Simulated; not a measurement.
The O1–O2 bond of H2O2 (SMILES OO) is stretched (multiplicity 1, the rest rigid).
Geometry at rest (charge 0, multiplicity 1):
| atom | x (Å) | y (Å) | z (Å) |
|---|---|---|---|
| O | -0.6156 | -0.0579 | 0.3832 |
| O | 0.6156 | -0.0543 | -0.3836 |
| H | -1.1925 | 0.4490 | -0.2061 |
| H | 1.1921 | 0.4484 | 0.2096 |

Correlated levels freeze the cores.

Run with an electronic-structure code (Gaussian orbitals).

FIC-MRCISD+Q on CASSCF(6,4)/cc-pVTZ, total energies (hartree):

| R (Å) | CASSCF | MRCISD | weight c² of the reference |
|---|---|---|---|
| 1.450 | -150.881985 | -151.310509 | 0.91692 |
| 2.538 | -150.833885 | -151.240493 | 0.91876 |
| 4.641 | -150.829416 | -151.234146 | 0.91928 |

Task: Add the Davidson correction (E_MRCISD − E_CASSCF)(1 − c²)/c² and give the energies above the first point at the three levels.

Result: 
Corrections (hartree): -0.038827, -0.035951, -0.035538. Above the first point (kcal/mol):
- R = 2.538 Å: CASSCF 30.2, MRCISD 43.9, with the correction 45.7
- R = 4.641 Å: CASSCF 33.0, MRCISD 47.9, with the correction 50.0

Doubts at one or more of the structures used: active orbitals that take no part (FIC-MRCISD+Q on CASSCF(6,4)/cc-pVTZ).

The program is a code for electronic structure.
